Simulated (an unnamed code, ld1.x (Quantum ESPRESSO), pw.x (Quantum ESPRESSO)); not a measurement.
# Cm: does the PAW potential hold in the solid?

- Element: Cm
- Generator: ld1.x (Quantum ESPRESSO) 7.5
- Type: PAW
- Functional: PBE
- Relativity: scalar-relativistic
- Frozen core: [Xe] 4f14 5d10
- Valence charge: 18
- Reference configuration: 5f7 6s2 6p6 6d1 7s2 7p0
- Partial waves: 6s (bound): rcut 1.95, rcutus 2.30 bohr; 7s (bound): rcut 1.95, rcutus 2.30 bohr; 6p (bound): rcut 2.30, rcutus 2.60 bohr; 7p (bound, empty): rcut 2.30, rcutus 2.60 bohr; 6d (bound): rcut 2.25, rcutus 3.10 bohr; 6d channel at 0.25 Ry: rcut 2.25, rcutus 3.10 bohr; 5f (bound): rcut 1.40, rcutus 1.55 bohr; 5f channel at 1.8 Ry: rcut 1.40, rcutus 1.55 bohr
- Local potential: all-electron potential smoothed inside 3.00 bohr (lloc = -1)
- Core correction: Bessel-smoothed model core, default radius (core density twice the valence density)
- Augmentation charge: BG, radius 1.25 bohr

Crystal test: bcc Cm in pw.x 7.5, no spin, 12³ k-points, Fermi–Dirac smearing 0.01 Ry, cutoffs 145/900 Ry. The lattice is a test structure that the element need not adopt, and mesh and smearing are coarse. Spin polarisation and strong correlation are left out, which matters for this element.

pw.x input:

```
&control
  calculation='scf', prefix='x', pseudo_dir='./', outdir='./tmp', tstress=.true., disk_io='none'
/
&system
  ibrav=0, nat=1, ntyp=1, ecutwfc=145, ecutrho=900, nbnd=17,
  occupations='smearing', smearing='fd', degauss=0.01
/
&electrons
  conv_thr=1e-09, mixing_beta=0.4, electron_maxstep=70
/
ATOMIC_SPECIES
Cm 1.0 Cm.UPF
CELL_PARAMETERS angstrom
  -1.95684641 1.95684641 1.95684641
  1.95684641 -1.95684641 1.95684641
  1.95684641 1.95684641 -1.95684641
ATOMIC_POSITIONS crystal
Cm 0.0000 0.0000 0.0000
K_POINTS automatic
12 12 12 0 0 0
```

```bash
pw.x < Cm.scf.in > Cm.scf.out
```

Task: How does the run end?

Result: Failed (c_bands: too many bands are not converged). The log shows:

```
Message from routine setup:
     using ibrav=0 with symmetry is DISCOURAGED, use correct ibrav instead
     lattice parameter (alat)  =       6.4050  a.u.
     unit-cell volume          =     202.2678 (a.u.)^3
     number of electrons       =        18.00
     number of Kohn-Sham states=           17
     kinetic-energy cutoff     =     145.0000  Ry
     charge density cutoff     =     900.0000  Ry
     scf convergence threshold =      1.0E-09
     Exchange-correlation= SLA  PW   PBX  PBC
     number of k points=    72  Fermi-Dirac smearing, width (Ry)=  0.0100
     iteration #  1     ecut=   145.00 Ry     beta= 0.40
     negative rho (up, down):  4.064E+03 0.000E+00
     total energy              = -512030.14991979 Ry
     estimated scf accuracy    < 2791899.12274433 Ry
     iteration #  2     ecut=   145.00 Ry     beta= 0.40
     c_bands:  5 eigenvalues not converged
     c_bands:  2 eigenvalues not converged
     c_bands:  5 eigenvalues not converged
     c_bands:  5 eigenvalues not converged
     [... 1 repeated lines left out ...]
     Error in routine c_bands (1):
     too many bands are not converged
```
